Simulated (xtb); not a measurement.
**One shape, several levels: CH4FSi (SMILES FC[SiH2])**

Aim: a comparison of 3 runs (GFN2-xTB, GFN0-xTB, GFN1-xTB) of CH4FSi. 

The calculation is run with xtb 6.7.1.

9 further runs of the same task are left out: 9 set aside as unsound or not needed.

## 1. The system as given

The species is CH4FSi (7 atoms), meant as a doublet with charge 0. As SMILES, `FC[SiH2]`. One bond was lengthened or shortened from a relaxed shape.

Bond lengths: F1–C2 1.589 Å, C2–Si3 1.915 Å, C2–H4 1.094 Å, C2–H5 1.096 Å, Si3–H6 1.455 Å, Si3–H7 1.457 Å. Angles: F1–C2–Si3 110.5°, F1–C2–H4 106.4°, F1–C2–H5 106.0°, Si3–C2–H4 113.1°, Si3–C2–H5 112.2°, C2–Si3–H6 111.4°, C2–Si3–H7 109.2°, H4–C2–H5 108.3°, H6–Si3–H7 116.0°.

## 2. Energy and gradient at GFN2-xTB (run 1)

coord

```
$coord
     -3.825710855056      0.010299007379      0.293791941143  f
     -1.107757454256     -0.435884227906     -0.900737957303  c
      1.465199150729      0.017234302257      1.602714520818  si
     -1.128317674492     -2.339839990250     -1.705288854862  h
     -0.938135637309      0.923546951627     -2.453110174160  h
      1.266040914454      2.477506538429      2.813537637910  h
      3.914133030154     -0.594640119636      0.504915923239  h
$end
```

The run is started by

```
$ xtb coord --uhf 1 --grad --gfn 2 > xtb.out
```

What it wrote:

```text
* xtb version 6.7.1
[...]
          :  # basis functions                  22          :
[...]
          :  # electrons                        19          :
[...]
          :  Hamiltonian                  GFN2-xTB          :
[...]
          :  net charge                          0          :
          :  unpaired electrons                  1          :
[...]
   *** convergence criteria satisfied after 11 iterations ***
[...]
         ::                     SUMMARY                     ::
         :::::::::::::::::::::::::::::::::::::::::::::::::::::
         :: total energy             -10.548204474816 Eh    ::
         :: gradient norm              0.082880437980 Eh/a0 ::
         :: HOMO-LUMO gap              2.694807599103 eV    ::
         ::.................................................::
         :: SCC energy               -10.612255840124 Eh    ::
         :: -> isotropic ES            0.027958543415 Eh    ::
         :: -> anisotropic ES         -0.000763431415 Eh    ::
         :: -> anisotropic XC          0.002817415378 Eh    ::
         :: -> dispersion             -0.002851282820 Eh    ::
         :: repulsion energy           0.064051365308 Eh    ::
         :: add. restraining           0.000000000000 Eh    ::
         :: total charge               0.000000000000 e     ::
         :::::::::::::::::::::::::::::::::::::::::::::::::::::
[...]
        10        1.0000           -0.2990812              -8.1384 (HOMO)
        11                         -0.2000488              -5.4436 (LUMO)
[...]
          | TOTAL ENERGY              -10.548204474816 Eh   |
          | GRADIENT NORM               0.082880437980 Eh/α |
          | HOMO-LUMO GAP               2.694807599103 eV   |
           -------------------------------------------------
[...]
```

Standard error:

```text
normal termination of xtb
```

It took 0.025 s on 1 thread of Intel Xeon Platinum 8488C (Sapphire Rapids), shared host.

## 3. Energy and gradient at GFN0-xTB (run 2)

coord

```
$coord angs
    -2.0244790     0.0054500     0.1554680  F
    -0.5862000    -0.2306600    -0.4766500  C
     0.7753500     0.0091200     0.8481200  Si
    -0.5970800    -1.2381900    -0.9024000  H
    -0.4964400     0.4887200    -1.2981300  H
     0.6699600     1.3110400     1.4888600  H
     2.0712700    -0.3146700     0.2671900  H
$end
```

The run is started by

```
$ xtb coord --json --uhf 1 --grad --gfn0 -P 1 > coord.out 2> xtb.err
```

What it wrote:

```text
* xtb version 6.7.1
[...]
          :  # basis functions                  26          :
[...]
          :  # electrons                        19          :
[...]
 Zeroth order Hamiltonian       ...        0 min,  0.000 sec ( 11.450%)
[...]
         ::                     SUMMARY                     ::
         :::::::::::::::::::::::::::::::::::::::::::::::::::::
         :: total energy              -9.924899280863 Eh    ::
         :: gradient norm              0.107262938530 Eh/a0 ::
         :: HOMO-LUMO gap              1.711991408576 eV    ::
         ::.................................................::
         :: H0 energy                 -9.928032103051 Eh    ::
         :: repulsion energy           0.071664530301 Eh    ::
         :: electrostat energy        -0.063217060854 Eh    ::
         :: -> Gsolv                   0.000000000000 Eh    ::
         ::    -> Gsasa                0.000000000000 Eh    ::
         ::    -> Gshift               0.000000000000 Eh    ::
         :: dispersion energy         -0.001153474081 Eh    ::
         :: short-range corr.         -0.004161173178 Eh    ::
         :: add. restraining           0.000000000000 Eh    ::
         :: total charge              -0.000000000000 e     ::
         :::::::::::::::::::::::::::::::::::::::::::::::::::::
[...]
        10        1.0000           -0.3188170              -8.6755 (HOMO)
        11                         -0.2559024              -6.9635 (LUMO)
[...]
          | TOTAL ENERGY               -9.924899280863 Eh   |
          | GRADIENT NORM               0.107262938530 Eh/α |
          | HOMO-LUMO GAP               1.711991408576 eV   |
           -------------------------------------------------
[...]
```

Standard error:

```text
normal termination of xtb
```

Wall time 0.025 s (1 thread of Intel Xeon Platinum 8488C (Sapphire Rapids), shared host).

## 4. Energy and forces at GFN1-xTB (run 3)

input.inp

```
$chrg 0
$spin 1
$end
```

coord

```
$coord
     -3.825710855056      0.010299007379      0.293791941143  f
     -1.107757454256     -0.435884227906     -0.900737957303  c
      1.465199150729      0.017234302257      1.602714520818  si
     -1.128317674492     -2.339839990250     -1.705288854862  h
     -0.938135637309      0.923546951627     -2.453110174160  h
      1.266040914454      2.477506538429      2.813537637910  h
      3.914133030154     -0.594640119636      0.504915923239  h
$end
```

The run is started by

```
$ xtb coord --input input.inp --grad --gfn1 | tee coord.out
```

What it wrote:

```text
* xtb version 6.7.1
[...]
          :  # basis functions                  26          :
[...]
          :  # electrons                        19          :
[...]
          :  Hamiltonian                  GFN1-xTB          :
[...]
          :  net charge                          0          :
          :  unpaired electrons                  1          :
[...]
   *** convergence criteria satisfied after 10 iterations ***
[...]
         ::                     SUMMARY                     ::
         :::::::::::::::::::::::::::::::::::::::::::::::::::::
         :: total energy             -11.143648688686 Eh    ::
         :: gradient norm              0.093269320457 Eh/a0 ::
         :: HOMO-LUMO gap              2.162898203936 eV    ::
         ::.................................................::
         :: SCC energy               -11.204009265439 Eh    ::
         :: -> electrostatic           0.027790802470 Eh    ::
         :: repulsion energy           0.061905473993 Eh    ::
         :: dispersion energy         -0.001544897240 Eh    ::
         :: halogen bond corr.         0.000000000000 Eh    ::
         :: add. restraining           0.000000000000 Eh    ::
         :: total charge              -0.000000000000 e     ::
         :::::::::::::::::::::::::::::::::::::::::::::::::::::
[...]
        10        1.0000           -0.3317551              -9.0275 (HOMO)
        11                         -0.2522700              -6.8646 (LUMO)
[...]
          | TOTAL ENERGY              -11.143648688686 Eh   |
          | GRADIENT NORM               0.093269320457 Eh/α |
          | HOMO-LUMO GAP               2.162898203936 eV   |
           -------------------------------------------------
[...]
```

Standard error:

```text
normal termination of xtb
```

Run time: 0.029 s. Hardware: 1 thread of Intel Xeon Platinum 8488C (Sapphire Rapids), shared host.

## 5. The series

```csv
run,level,energy (Eh),dipole moment (D),HOMO energy (eV),LUMO energy (eV),wall time
1,GFN2-xTB,-10.548204,3.17,-8.14,-5.44,0.025 s
2,GFN0-xTB,-9.924899,3.05,-8.68,-6.96,0.025 s
3,GFN1-xTB,-11.143649,3.03,-9.03,-6.86,0.029 s
```

## 6. Outcome

| quantity | value |
| --- | --- |
| run 3: total energy | -11.14365 Eh |
| run 3: dipole moment | 3.03 D |
| run 3: HOMO energy (partly filled) | -9.03 eV |
| run 3: LUMO energy | -6.86 eV |
| run 3: dispersion energy | -4.06 kJ/mol |
| run 3: largest force on an atom | 3.760 eV/Å |

**Reading.** The dipole moment (its size) runs from 3.03 D (GFN1-xTB) to 3.17 D (GFN2-xTB). Force-field and semi-empirical energies have zeros of their own, so their totals don't compare. All runs together took 0.079 s, the longest 0.029 s.
